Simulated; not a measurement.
Consider the substitution at a C–C bond: `CC(C)CCCl` + NH₃ → `CC(C)CN` + `CCl`.

Program: an electronic-structure code. Geometries: PBE0-D4/def2-TZVP. ΔE: electronic, gas phase. CCSD(T)/CBS adds triple-zeta CCSD(T) − MP2 to the extrapolated MP2 energy (def2 sets, frozen cores). This one scheme is used for every species. DFT in def2-TZVPP. B3LYP here is the variant with VWN-RPA as its local correlation; programs differ in this. Each species was taken in one conformer, which may not be the lowest.

Problem. Is it downhill or uphill in electronic energy at CCSD(T)/CBS, and by how much? (An estimate is asked.)

Solution. The program gave: Uphill: ΔE = +11.2 kcal/mol.

Problem. What do these levels give: LDA (SPW92), B3LYP-D4, CAM-B3LYP-D4, ωB97M-V, B2PLYP, PBE, BHLYP, CAM-B3LYP, HF/def2-SVP, CCSD/def2-SVP, HF/def2-TZVPP, CCSD/CBS(def2)? (An estimate is asked.)

Solution. The program gave: LDA (SPW92) 10.3, B3LYP-D4 9.8, CAM-B3LYP-D4 9.6, ωB97M-V 10.4, B2PLYP 9.5, PBE 8.7, BHLYP 8.4, CAM-B3LYP 8.5, HF/def2-SVP 6.7, CCSD/def2-SVP 9.3, HF/def2-TZVPP 7.5, CCSD/CBS(def2) 10.7 kcal/mol.

Largest T1 diagnostic among the species: 0.009.

In def2-TZVPP, CCSD(T) changes the Hartree–Fock value by +3.3 kcal/mol (the triples alone add +0.5 kcal/mol) and MP2 changes it by +4.5 kcal/mol. At CCSD(T), def2-SVP lies −1.6 kcal/mol from the extrapolated value and def2-TZVPP −0.4 kcal/mol. Leaving LDA and LC-ωPBE aside and taking each functional with its dispersion term where it has one, the values, not all of them listed here, spread over 1.2 kcal/mol, from B2PLYP to B97M-V. LDA lies +1.5 kcal/mol from PBE without D4.

Wall times of runs on species here (4 to 17 atoms): PBE0-D4/def2-TZVPP single point (4 runs), 0.46 to 16 s each on 2 to 4 threads, plus one NVIDIA H100 GPU for one of the runs; PBE0-D4/def2-TZVP vibrational analysis (3 runs), 7.5 s to 4.1 min each on 2 to 4 threads. The processor was AMD EPYC 7R13 (where recorded). Some hosts and some GPUs were shared, and the program was a development build.
